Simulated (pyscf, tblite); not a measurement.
**Routes from :HC–F (SMILES [CH]F) [singlet] + HF (SMILES F)**

Candidate steps break at most two bonds and form at most two. Each was searched with GFN2-xTB (tblite) first. Optimised with ωB97X-D3(BJ)/def2-SVP in PySCF. Correlated levels are frozen-core, on RHF or UHF. ΔMP2 is the change of the MP2 total energy from the triple- to the quadruple-zeta basis. Energies: CCSD(T)/def2-TZVPP + ΔMP2(QZVPP), kJ/mol, from the separated reactants, singlet surface.

| products | type | ΔE‡ | ΔE | ΔG‡ 298 K | ΔG‡ 900 K | ν‡ (cm⁻¹) |
|---|---|---|---|---|---|---|
| F–CH₂–F | insertion | 9.1 | -343.5 | 47.7 | 127.9 | 931i |
| HF + :HC–F [singlet] | four-centre exchange | 119.8 | 0.0 | 160.6 | 249.6 | 970i |

Row 1: On the reactant side the descent ends in a bound adduct, 44.1 kJ/mol under the separated species and 36.6 kJ/mol under the saddle at ωB97X-D3(BJ)/def2-TZVP. Row 2: On the reactant side the descent ends in a bound adduct (not fully relaxed), 44.0 kJ/mol under the separated species and 152.8 kJ/mol under the saddle at ωB97X-D3(BJ)/def2-TZVP. On the product side the descent ends in a bound adduct (not fully relaxed), 41.9 kJ/mol under the separated species and 150.7 kJ/mol under the saddle at ωB97X-D3(BJ)/def2-TZVP. 

Candidates for which no direct saddle was found, with how the search ended (this doesn't prove that none exists):
- F–F + CH₂: products over 85 kcal/mol up at GFN2-xTB; not searched further

Plain bond fissions and candidates not yet searched are not listed, and one of them may be faster. Each barrier is that of the saddle found; lower ones may exist. A restricted singlet here is unstable towards spin polarisation, as is usual where a triplet lies low; its energy is less safe. The CCSD(T) − MP2 part came from the unnamed code, without density fitting, on the same reference.
